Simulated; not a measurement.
Consider a ladder of basis sets of AlClH4Si, SMILES [AlH2][SiH2]Cl (unnamed code through its Python package).

`alclh4si_basis.py`:
```python
# -*- coding: utf-8 -*-
"""Basis-set convergence for AlClH4Si."""

import argparse
import warnings

import dft as az

parser = argparse.ArgumentParser(description="Basis-set convergence for AlClH4Si.")
parser.add_argument("--level", default="mp2", help="wavefunction method")
args = parser.parse_args()


def main():
    warnings.simplefilter("ignore", az.DeckWarning)

    geometry_ang = [
        ("Al", (-0.9641, 0.3645, -0.8131)),
        ("Si", (0.8129, -0.2179, 0.5288)),
        ("Cl", (0.1781, -1.6992, 1.861)),
        ("H", (-1.658, -0.6697, -1.7477)),
        ("H", (-1.53, 1.9123, -0.835)),
        ("H", (1.2957, 0.9734, 1.2751)),
        ("H", (1.9267, -0.7314, -0.3148)),
    ]
    alclh4si = az.Crystal.molecule()
    for symbol, xyz in geometry_ang:
        alclh4si = alclh4si.atom(symbol, xyz)

    calc = alclh4si.calculation().correlation(args.level)

    energies = {}
    for basis in ["cc-pVDZ", "cc-pVTZ"]:
        rep = calc.basis(gaussian=basis).run(threads=1).report
        size = rep["n_frozen"] + rep["n_occupied"][0] + rep["n_virtual"][0]
        energies[basis] = (rep["reference_energy_ev"] / 27.211386246, rep["free_energy_ev"] / 27.211386246)
        print(f"{basis:14s} {size:4d} orbitals  reference {energies[basis][0]:14.6f} Ha  total {energies[basis][1]:14.6f} Ha")

    # two-point extrapolation: the basis-set error of the correlation energy falls as X^-3
    small, large = (energies[b][1] - energies[b][0] for b in ("cc-pVDZ", "cc-pVTZ"))
    limit = (3 ** 3 * large - 2 ** 3 * small) / (3 ** 3 - 2 ** 3)
    print(f"correlation energy: {small:.6f} and {large:.6f} Ha, extrapolated {limit:.6f} Ha")
    print(f"share caught by the larger set: {100 * large / limit:.1f} %")


if __name__ == "__main__":
    main()
```

How far does the total energy move along this ladder of basis sets?

Against cc-pVDZ: cc-pVTZ -138.4 mHa. The last step alone is -138.36 mHa. From the first set to the last the time grows from 0.9 to 3.0 s.

What the script printed:

```console
$ python alclh4si_basis.py
cc-pVDZ          74 orbitals  reference    -992.698992 Ha  total    -992.996673 Ha
cc-pVTZ         158 orbitals  reference    -992.743459 Ha  total    -993.135035 Ha
correlation energy: -0.297681 and -0.391576 Ha, extrapolated -0.431110 Ha
share caught by the larger set: 90.8 %
```

Reading the output:
- The drop along the ladder measures the basis error, and is no property of the molecule.
- The geometry is a force-field or estimated start, not a minimum of this method, and the last set is no limit. Much of the fall in a total is atomic energy, which cancels in bond and reaction energies.
- Inner cores stay frozen, so this is valence correlation.
- For Al to Cl the sets with a tight d function, cc-pV(X+d)Z, are usual.
- An extrapolation from small basis sets is rough.
- The whole script took 4.3 s on 1 thread of Arm Neoverse V1, on a shared host, peak memory 0.33 GiB.
